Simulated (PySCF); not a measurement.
Gas-phase reaction: Cl2 + 3 C2H6 → t-C2H2Cl2 + 4 CH4

Method: PySCF energies plus ideal-gas RRHO corrections (1 bar). † marks an energy on the PBE0/def2-TZVP geometry and frequencies; other levels use their own. 6-31G* has spherical d functions here. All species are closed-shell singlets. B3LYP is the form with VWN-RPA correlation. The harmonic model lacks anharmonicity and excited electronic states, which grow with temperature; levels with a mode under 35 cm⁻¹ are left out. Internal rotation in C2H6 is treated as a harmonic vibration of one conformer, which makes the entropy rough.

ΔH° and ΔS° at 298 K: B3LYP/6-31G* -49 kJ, 129 J/K; B3LYP/def2-TZVP† -50 kJ, 129 J/K; BLYP/def2-TZVP† -64 kJ, 129 J/K.

Q: With the heat capacities included, give log10 K (1 bar) at 600, 800, 1200, 1600, 2000 K from B3LYP/6-31G*, B3LYP/def2-TZVP†, BLYP/def2-TZVP†.

A: 
```csv
T (K),B3LYP/6-31G*,B3LYP/def2-TZVP†,BLYP/def2-TZVP†
600,11.1,11.3,12.5
800,10.1,10.2,11.1
1200,9.0,9.1,9.7
1600,8.4,8.4,8.9
2000,8.0,8.0,8.4
```
